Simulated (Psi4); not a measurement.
# CH2N (SMILES C=[N]) at U-wB97X-D/cc-pVTZ (sweep point 5)

Aim: the vertical ionisation energy of CH2N at U-wB97X-D/cc-pVTZ (sweep point 5), from 2 runs. 

The calculation is run with Psi4 1.11.

4 further runs of the same task are left out: 4 set aside as unsound or not needed.

**1. The system as given**

The species is CH2N (4 atoms), meant as a doublet with charge 0. SMILES: `C=[N]`. The shape is that of a GFN2-xTB optimisation.

Bond lengths: C1–N2 1.214 Å, C1–H3 1.097 Å, C1–H4 1.097 Å. Angles: N2–C1–H3 123.9°, N2–C1–H4 123.9°, H3–C1–H4 112.2°.

**2. A single-point energy at U-wB97X-D/cc-pVTZ (sweep point 5)**

File ch2n.in:

```
memory 1600 mb

molecule {
  0 2
  C      0.002710     0.001910    -0.000060
  N      0.728320     0.589110     0.775720
  H     -0.865040     0.458820    -0.492030
  H      0.134020    -1.049840    -0.283630
  units angstrom
  symmetry c1
}

set {
  basis cc-pVTZ
  reference uks
  puream true
  scf_type pk
  dft_radial_points 75
  dft_spherical_points 302
  maxiter 150
}

E, wfn = energy("wb97x-d", return_wfn=True)
```

Run with:

```sh
psi4 -i ch2n.in -o ch2n.out -n 1
```

ch2n.out, cut to the lines that bear on the results:

```text
[...]
  Running in c1 symmetry.
[...]
  Nuclear repulsion =   28.021144462925697
[...]
  Multiplicity = 2
[...]
  Nalpha       = 8
  Nbeta        = 7
[...]
    Number of basis functions: 88
[...]
   @UKS iter   1:   -93.88377655622652   -5.92429e-01   4.88061e-03 DIIS/ADIIS
[...]
   @UKS iter  10:   -93.97789909106271   -3.84481e-08   2.78346e-07 DIIS
[...]
   @S^2 Observed:                7.611152694E-01
[...]
    Orbital Energies [Eh]
    ---------------------
    Alpha Occupied:
       1A    -14.468423     2A    -10.332191     3A     -1.033167
       4A     -0.707139     5A     -0.585759     6A     -0.479052
       7A     -0.447228     8A     -0.347829
    Alpha Virtual:
       9A      0.060936    10A      0.127967    11A      0.185708
      12A      0.230353    13A      0.379077    14A      0.381658
      15A      0.417347    16A      0.500206    17A      0.512813
      18A      0.525177    19A      0.603916    20A      0.615219
      21A      0.623036    22A      0.650237    23A      0.825692
      24A      0.859036    25A      0.934128    26A      0.975935
[...]
  @UKS Final Energy:   -93.97789909106271
   => Energetics <=
    Nuclear Repulsion Energy =             28.0211444629256974
    One-Electron Energy =                -181.6179733054414100
    Two-Electron Energy =                  68.5640317194855129
    DFT Exchange-Correlation Energy =      -8.9449217051973111
    Empirical Dispersion Energy =          -0.0001802628351882
    VV10 Nonlocal Energy =                  0.0000000000000000
    Total Energy =                        -93.9778990910627101
[...]
 Multipole Moments:
 ------------------------------------------------------------------------------------
     Multipole            Electronic (a.u.)      Nuclear  (a.u.)        Total (a.u.)
 ------------------------------------------------------------------------------------
 L = 1.  Multiply by 2.5417464519 to convert [e a0] to [Debye]
 Dipole X            :          0.7301240           -1.3217869           -0.5916628
 Dipole Y            :          0.5903561           -1.0686780           -0.4783219
 Dipole Z            :          0.7738730           -1.4028937           -0.6290207
 Magnitude           :                                                    0.9871797
[...]
```

It took 9.6 s on 1 thread of AMD EPYC 7B13 (Zen 3), shared host; peak memory 0.6 GiB.

**3. The singlet cation, same level**

File input.inp:

```
memory 1600 mb

molecule {
  1 1
  C      0.002710     0.001910    -0.000060
  N      0.728320     0.589110     0.775720
  H     -0.865040     0.458820    -0.492030
  H      0.134020    -1.049840    -0.283630
  symmetry c1
}

set globals {
  reference            rks
  puream               true
  scf_type             pk
  dft_radial_points    75
  dft_spherical_points 302
}

energy('wb97x-d/cc-pVTZ')
print_variables()
```

Run with:

```sh
psi4 -n 1 input.inp input.out
```

input.out, cut to the lines that bear on the results:

```text
[...]
  Running in c1 symmetry.
[...]
  Nuclear repulsion =   28.021144462925697
[...]
  Multiplicity = 1
[...]
  Nalpha       = 7
  Nbeta        = 7
[...]
    Number of basis functions: 88
[...]
   @RKS iter   1:   -93.56555465086379   -2.74207e-01   2.30410e-03 DIIS/ADIIS
[...]
   @RKS iter   8:   -93.59053918990310   -1.24079e-08   1.45877e-07 DIIS
[...]
    Orbital Energies [Eh]
    ---------------------
    Doubly Occupied:
       1A    -14.899745     2A    -10.684895     3A     -1.390287
       4A     -1.034899     5A     -0.903922     6A     -0.827240
       7A     -0.793165
[...]
  @RKS Final Energy:   -93.59053918990310
   => Energetics <=
    Nuclear Repulsion Energy =             28.0211444629256974
    One-Electron Energy =                -176.2073195733560738
    Two-Electron Energy =                  63.3192948054120563
    DFT Exchange-Correlation Energy =      -8.7234786220495781
    Empirical Dispersion Energy =          -0.0001802628351882
    VV10 Nonlocal Energy =                  0.0000000000000000
    Total Energy =                        -93.5905391899030974
[...]
 Multipole Moments:
 ------------------------------------------------------------------------------------
     Multipole            Electronic (a.u.)      Nuclear  (a.u.)        Total (a.u.)
 ------------------------------------------------------------------------------------
 L = 1.  Multiply by 2.5417464519 to convert [e a0] to [Debye]
 Dipole X            :          0.5255696           -1.3217869           -0.7962172
 Dipole Y            :          0.4248757           -1.0686780           -0.6438023
 Dipole Z            :          0.5568631           -1.4028937           -0.8460306
 Magnitude           :                                                    1.3282361
[...]
```

Run time: 6.6 s. Hardware: 1 thread of AMD EPYC 7B13 (Zen 3), shared host; peak memory 0.6 GiB.

**4. Summary of results**

Level: U-wB97X-D/cc-pVTZ (sweep point 5).

| quantity | value |
| --- | --- |
| doublet CH2N: total energy | -93.97790 Eh |
| doublet CH2N: dipole moment | 2.51 D |
| doublet CH2N: HOMO energy (highest over α and β) | -9.46 eV |
| doublet CH2N: LUMO energy (lowest over α and β) | -0.51 eV |
| doublet CH2N: dispersion energy | -0.47 kJ/mol |
| doublet CH2N: ⟨S²⟩ | 0.761 |
| singlet cation: total energy | -93.59054 Eh |
| singlet cation: HOMO energy | -21.58 eV |
| singlet cation: LUMO energy | -11.52 eV |
| singlet cation: HOMO–LUMO gap | 10.07 eV |
| singlet cation: dispersion energy | -0.47 kJ/mol |
| vertical ionisation energy (to the singlet cation) | 10.541 eV |

Removing an electron at fixed nuclei costs 10.54 eV (1017 kJ/mol). Only the singlet of the ionised species was computed; a triplet could lie lower.
